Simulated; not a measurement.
**Which isomer of H5NPSi gives these data?**

These gas-phase data were calculated for one isomer of H5NPSi at B3LYP-D3(BJ)/def2-SVP (harmonic, unscaled wavenumbers; equilibrium rotational constants with average atomic masses):

* rotational constants: 29.39, 3.121, 2.917 GHz
* all wavenumbers above 1500 cm⁻¹: 3586, 2326, 2233, 2224, 2215
* dipole moment: 1.25 D (PBE0/def2-TZVPD)

Candidates:

(1) `N[SiH2][PH]`, a doublet
(2) `[SiH3]N[PH]`, a doublet

**Question.** Which candidate do the data belong to?

**Answer.** Candidate (2). 1 mode lies between 3250 and 3800 cm⁻¹, one for each N–H bond, while (1) has 2.

The same quantities for all candidates:

```tsv
	rotational constants (GHz)	wavenumbers above 1500 cm⁻¹	dipole (D)	E above the lowest, B3LYP-D3(BJ)/def2-SVP (kcal/mol)
(1)	17.6, 3.374, 2.979	3651, 3561, 2336, 2199, 2194, 1548	0.97	0.0
(2)	29.39, 3.121, 2.917	3586, 2326, 2233, 2224, 2215	1.25	1.4
```

Harmonic stretches to hydrogen usually lie a few per cent above observed fundamentals. Each candidate is one conformer. Open shells are spin-unrestricted. Programs: an electronic-structure code.

Time and hardware: 6 timed runs behind this (inputs of 8 atoms) needed 19 s to 3.8 min of wall time each (median 78 s), on one thread of Intel Xeon at 2.5 GHz (Skylake/Cascade Lake). The hosts were shared with other jobs. The program was a development build.
